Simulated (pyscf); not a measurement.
A first-order saddle from PySCF, ωB97X-D3(BJ)/def2-SVP:

```xyz
8

O      0.6837     0.7340    -1.6368
Ru    -0.1267     0.3942    -0.2286
O      0.8584     0.9021     0.9962
O     -1.5273     1.2628    -0.2891
O     -0.2537    -1.3537    -0.4925
S     -1.4413    -0.8159     1.8433
H     -0.8522    -1.5861     0.5246
H     -0.3263    -1.0051     2.5778
```
Charge 0, spin multiplicity 1.

Surface: singlet, charge 0. Lowest wavenumbers (cm⁻¹): 1650i, 147, 206, 246, 250.

Name the species on either side of this saddle.

O=Ru(=O)(=O)=O + H₂S <-> O=Ru(=O)(=O)(OH)–SH, an addition across a multiple bond or ene-type step read from left to right: H–S broken and Ru–S, H–O formed. At ωB97M-D3(BJ)/def2-TZVP it lies +32.5 kcal/mol from the left side and +18.4 kcal/mol from the right (each side as separated species at their lowest minima found). On the product side the descent ends in a point that may be a rotor saddle (no frequency run), 2.7 kcal/mol over the lowest minimum found and 16.3 kcal/mol under the saddle at ωB97X-D3(BJ)/def2-TZVP. At ωB97X-D3(BJ)/def2-TZVP the barrier from the zero used here is 29.7 kcal/mol. This is the saddle that the search found; another between the same sides may lie lower. 2 of the closed-shell references are unstable towards spin polarisation; treat their single-reference values with care. Elements past Kr carry the def2 core potentials, without spin-orbit coupling.
